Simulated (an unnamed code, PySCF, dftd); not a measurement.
System: C₄H₅, charge 0, doublet. C4H5 (SMILES C=[C]C=C, doublet).
B3LYP-D3(BJ)/def2-TZVP minimum from the unnamed code:
```xyz
9

C      0.8696     1.6652    -0.1227
C      0.1066     0.6301     0.0387
C     -0.6871    -0.4439     0.2069
C     -0.3428    -1.7568    -0.0904
H      1.5364     2.0155     0.6625
H      0.8806     2.2317    -1.0515
H     -1.6792    -0.2534     0.6105
H      0.6296    -2.0016    -0.4934
H     -1.0451    -2.5599     0.0769
```
Charge 0, spin multiplicity 2.

Wanted: enthalpy of formation at 298 K (by atomisation, with ideal-gas terms from PySCF's Hessian at B3LYP-D3(BJ)/def2-TZVP and the atoms' measured values of the G2/97 table; no spin-orbit terms), in kcal/mol. UHF or UKS for unpaired electrons; spin-orbit terms are left out. Cores are frozen in correlated methods. No relativity. Double hybrids freeze cores in their MP2 part. For partners of very few electrons the exact lower level stands in for a higher one. The UHF reference of C4H5 (C=[C]C=C, doublet) is spin-contaminated (<S^2> up to 0.30 over the pure value in the sets run). The CCSDT(Q) row is far from the basis-set limit: cc-pVDZ recovers too little of the correlation energy gained on bonding, so its enthalpy of formation comes out much too high and is no reference for the other rows.

```json
[
 {"level": "PBE-D3(BJ)/def2-TZVPD", "program": "unnamed code + dftd3", "enthalpy of formation at 298 K (kcal/mol)": "43.2"},
 {"level": "B3LYP-D3(BJ)/def2-TZVPD", "program": "unnamed code + dftd3", "enthalpy of formation at 298 K (kcal/mol)": "68.9"},
 {"level": "B3LYP/def2-TZVPD", "program": "unnamed code", "enthalpy of formation at 298 K (kcal/mol)": "74.7"},
 {"level": "PBE0-D3(BJ)/def2-TZVPD", "program": "unnamed code + dftd3", "enthalpy of formation at 298 K (kcal/mol)": "61.7"},
 {"level": "r2SCANh/def2-TZVPD", "program": "unnamed code", "enthalpy of formation at 298 K (kcal/mol)": "72.3"},
 {"level": "wB97M-V/def2-TZVPD", "program": "unnamed code", "enthalpy of formation at 298 K (kcal/mol)": "74.4"},
 {"level": "B2GP-PLYP-D3(BJ)/def2-TZVPD", "program": "unnamed code + dftd3", "enthalpy of formation at 298 K (kcal/mol)": "85.2"},
 {"level": "CCSDT(Q)/cc-pVDZ", "program": "unnamed code", "enthalpy of formation at 298 K (kcal/mol)": "144.0"}
]
```
